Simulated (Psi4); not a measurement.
# CH4N (methyl amino radical): UCCSD(T)/def2-TZVP

What is the vertical doublet–quartet gap of CH4N (methyl amino radical) at UCCSD(T)/def2-TZVP? 

The results are computed with Psi4 1.11.

## Step 1: The system as given

CH4N has 6 atoms, charge 0, and is taken as a doublet. As SMILES, `C[NH]`. The coordinates come from a PBE0-D4/def2-TZVP relaxation.

Bond lengths: C1–N2 1.430 Å, C1–H3 1.101 Å, C1–H4 1.091 Å, C1–H5 1.101 Å, N2–H6 1.025 Å. Angles: C1–N2–H6 106.9°, N2–C1–H3 111.4°, N2–C1–H4 110.8°, N2–C1–H5 111.7°, H3–C1–H4 108.5°, H3–C1–H5 105.6°, H4–C1–H5 108.6°.

## Step 2: The energy at UCCSD(T)/def2-TZVP

Contents of input.json:

```json
{
  "schema_name": "qcschema_input",
  "schema_version": 1,
  "molecule": {
    "schema_name": "qcschema_molecule",
    "schema_version": 2,
    "symbols": ["C", "N", "H", "H", "H", "H"],
    "geometry": [-0.12869035, -0.51646215, -0.44843201, -0.53706016, 0.79954312, 1.87536421, -0.50512379, 0.70581271, -2.09003709, -1.34718575, -2.17564169, -0.57390982, 1.8498529, -1.12835547, -0.64666428, 0.66820716, 2.31510348, 1.88349003],
    "molecular_charge": 0,
    "molecular_multiplicity": 2,
    "fix_symmetry": "c1"
  },
  "driver": "energy",
  "model": {
    "method": "ccsd(t)",
    "basis": "def2-TZVP"
  },
  "keywords": {
    "reference": "uhf",
    "puream": true,
    "e_convergence": 1e-09,
    "d_convergence": 1e-08,
    "scf_type": "pk",
    "num_frozen_docc": 2,
    "maxiter": 100
  }
}
```

Launch:

```console
$ psi4 --qcschema input.json -n 1 --memory 1600MB
```

stdout, cut to the lines that bear on the results:

```text
[...]
  Running in c1 symmetry.
[...]
  Nuclear repulsion =   36.269361590304371
[...]
  Multiplicity = 2
[...]
  Nalpha       = 9
  Nbeta        = 8
[...]
    Number of basis functions: 86
[...]
   @UHF iter   1:   -94.52968825607947   -6.80241e-01   4.20856e-03 ADIIS/DIIS
[...]
   @UHF iter  16:   -94.63234944865400   -1.37845e-11   8.17219e-09 DIIS
[...]
   @S^2 Observed:                7.616567966E-01
[...]
    Orbital Energies [Eh]
    ---------------------
    Alpha Occupied:
       1A    -15.581438     2A    -11.247974     3A     -1.201730
       4A     -0.892778     5A     -0.648394     6A     -0.623675
       7A     -0.565592     8A     -0.454411     9A     -0.447463
    Alpha Virtual:
      10A      0.138751    11A      0.175786    12A      0.224696
      13A      0.230196    14A      0.257616    15A      0.333393
      16A      0.339259    17A      0.447454    18A      0.477403
      19A      0.511580    20A      0.538916    21A      0.582656
      22A      0.635526    23A      0.652094    24A      0.667332
      25A      0.714248    26A      0.742938    27A      0.858376
[...]
  @UHF Final Energy:   -94.63234944865400
   => Energetics <=
    Nuclear Repulsion Energy =             36.2693615903043707
    One-Electron Energy =                -199.1999677218262264
    Two-Electron Energy =                  68.2982566828678728
    Total Energy =                        -94.6323494486539971
  UHF NO Occupations:
  HONO-2 :    7  A 1.9989360
  HONO-1 :    8  A 1.9969134
[...]
 Multipole Moments:
 ------------------------------------------------------------------------------------
     Multipole            Electronic (a.u.)      Nuclear  (a.u.)        Total (a.u.)
 ------------------------------------------------------------------------------------
 L = 1.  Multiply by 2.5417464519 to convert [e a0] to [Debye]
 Dipole X            :         -0.3979765            0.8852400            0.4872635
 Dipole Y            :          0.6069238           -0.4528197            0.1541040
 Dipole Z            :          1.4130569           -1.9943435           -0.5812866
 Magnitude           :                                                    0.7739947
[...]
      * MP2 total energy                      =  -94.975278799294585
[...]
      * CCSD total energy                     =  -95.006707485298804
[...]
      * CCSD(T) total energy                     =  -95.019046037284141
[...]
```

The result, in JSON:

```text
{
 "driver": "energy",
 "model": {
  "method": "ccsd(t)",
  "basis": "def2-TZVP"
 },
 "success": true,
 "return_result": -95.01904603728414,
 "properties": {
  "calcinfo_nbasis": 86,
  "calcinfo_nmo": 86,
  "calcinfo_nalpha": 9,
  "calcinfo_nbeta": 8,
  "calcinfo_natom": 6,
  "nuclear_repulsion_energy": 36.26936159030437,
  "return_energy": -95.01904603728414,
  "scf_one_electron_energy": -199.19996772182623,
  "scf_two_electron_energy": 68.29825668286787,
  "scf_dipole_moment": [0.4872634578995311, 0.15410403794542604, -0.5812866071044749],
  "scf_total_energy": -94.632349448654,
  "scf_iterations": 16,
  "mp2_same_spin_correlation_energy": -0.07616456923265466,
  "mp2_opposite_spin_correlation_energy": -0.26676478140462156,
  "mp2_singles_energy": -5.4229804112424255e-27,
  "mp2_doubles_energy": -0.34292935063727625,
  "mp2_correlation_energy": -0.34292935063727625,
  "mp2_total_energy": -94.97527879929459,
  "ccsd_same_spin_correlation_energy": -0.07271736928214652,
  "ccsd_opposite_spin_correlation_energy": -0.3016406673593439,
  "ccsd_singles_energy": -3.2845277175191096e-16,
  "ccsd_doubles_energy": -0.3743580366414904,
  "ccsd_correlation_energy": -0.37435803664149075,
  "ccsd_total_energy": -95.0067074852988,
  "ccsd_iterations": 16,
  "ccsd_prt_pr_correlation_energy": -0.38669658862683337,
  "ccsd_prt_pr_total_energy": -95.01904603728414
 }
}
```

It took 30 s on 1 thread of AMD EPYC 9R45 (Zen 5), shared host; peak memory 0.79 GiB.

## Step 3: The quartet at the same level

Contents of ch4n.xyz:

```xyz
6
CH4N
C     -0.068100    -0.273300    -0.237300
N     -0.284200     0.423100     0.992400
H     -0.267300     0.373500    -1.106000
H     -0.712900    -1.151300    -0.303700
H      0.978900    -0.597100    -0.342200
H      0.353600     1.225100     0.996700
```

Contents of run_ase.py:

```python
import numpy as np
from ase.calculators.psi4 import Psi4
from ase.io import read

atoms = read('ch4n.xyz')
calc = Psi4(atoms=atoms, method='ccsd(t)', basis='def2-TZVP', memory='1600MB', num_threads=1, charge=0, multiplicity=4, label='psi4-calc', reference='uhf')
calc.psi4.set_options({'puream': True, 'e_convergence': 1e-09, 'd_convergence': 1e-08, 'scf_type': 'pk', 'num_frozen_docc': 2, 'maxiter': 100})
atoms.calc = calc

print(f'energy: {atoms.get_potential_energy():.6f} eV')
```

Launch:

```console
$ python run_ase.py
```

psi4-calc.dat, cut to the lines that bear on the results:

```text
[...]
  Running in c1 symmetry.
[...]
  Nuclear repulsion =   36.269361583998482
[...]
  Multiplicity = 4
[...]
  Nalpha       = 10
  Nbeta        = 7
[...]
    Number of basis functions: 86
[...]
   @UHF iter   1:   -94.27948995638972   -4.30043e-01   3.22590e-03 ADIIS/DIIS
[...]
   @UHF iter  16:   -94.39436349189130   -1.25198e-11   9.75032e-09 DIIS
[...]
   @S^2 Observed:                3.767786496E+00
[...]
    Orbital Energies [Eh]
    ---------------------
    Alpha Occupied:
       1A    -15.754120     2A    -11.313024     3A     -1.359674
       4A     -0.985171     5A     -0.801106     6A     -0.730855
       7A     -0.704892     8A     -0.593574     9A     -0.559332
      10A     -0.116421
    Alpha Virtual:
      11A      0.134879    12A      0.189661    13A      0.199700
      14A      0.205804    15A      0.285528    16A      0.302260
      17A      0.376528    18A      0.391774    19A      0.438347
      20A      0.484989    21A      0.509556    22A      0.585916
      23A      0.590378    24A      0.607569    25A      0.643364
[...]
  @UHF Final Energy:   -94.39436349189130
   => Energetics <=
    Nuclear Repulsion Energy =             36.2693615839984815
    One-Electron Energy =                -197.4576067476350545
    Two-Electron Energy =                  66.7938816717452681
    Total Energy =                        -94.3943634918912977
  UHF NO Occupations:
  HONO-2 :    8  A 1.0000000
  HONO-1 :    9  A 1.0000000
[...]
 Multipole Moments:
 ------------------------------------------------------------------------------------
     Multipole            Electronic (a.u.)      Nuclear  (a.u.)        Total (a.u.)
 ------------------------------------------------------------------------------------
 L = 1.  Multiply by 2.5417464519 to convert [e a0] to [Debye]
 Dipole X            :         -1.8413166            0.8852400           -0.9560766
 Dipole Y            :         -1.1677723           -0.4528197           -1.6205920
 Dipole Z            :          1.4530432           -1.9943435           -0.5413003
 Magnitude           :                                                    1.9579088
[...]
      * MP2 total energy                      =  -94.702598716173370
[...]
      * CCSD total energy                     =  -94.739399740602309
[...]
      * CCSD(T) total energy                     =  -94.751933462708735
```

Standard output:

```text
energy: -2578.331438 eV
```

Run time: 35 s. Hardware: 1 thread of AMD EPYC 9R45 (Zen 5), shared host; peak memory 0.82 GiB.

## Step 4: What came out

At UCCSD(T)/def2-TZVP, 2 core orbitals frozen:

```
                                                           quantity         value
                                              doublet: total energy  -95.01905 Eh
doublet: HOMO energy (Hartree–Fock orbitals) (highest over α and β)     -11.40 eV
 doublet: LUMO energy (Hartree–Fock orbitals) (lowest over α and β)       3.40 eV
               doublet: correlation energy (2 core orbitals frozen)    -386.7 mEh
                                            doublet: (T) correction    -12.34 mEh
                         doublet: ⟨S²⟩ of the reference determinant         0.762
                                             doublet: T1 diagnostic         0.019
                                              quartet: total energy  -94.75193 Eh
quartet: HOMO energy (Hartree–Fock orbitals) (highest over α and β)      -3.17 eV
 quartet: LUMO energy (Hartree–Fock orbitals) (lowest over α and β)      -0.64 eV
               quartet: correlation energy (2 core orbitals frozen)    -357.6 mEh
                                            quartet: (T) correction    -12.53 mEh
                         quartet: ⟨S²⟩ of the reference determinant         3.768
                                             quartet: T1 diagnostic         0.052
                   vertical energy of the quartet above the doublet      7.269 eV
```

What this shows: At this shape the quartet lies 7.27 eV (168 kcal/mol) above the doublet. The triples (doublet) make up 3.2 % of the correlation energy. The T1 diagnostic (quartet) of 0.052 is above the customary mark for such species, so a single reference may not serve. The triples (quartet) make up 3.5 % of the correlation energy.
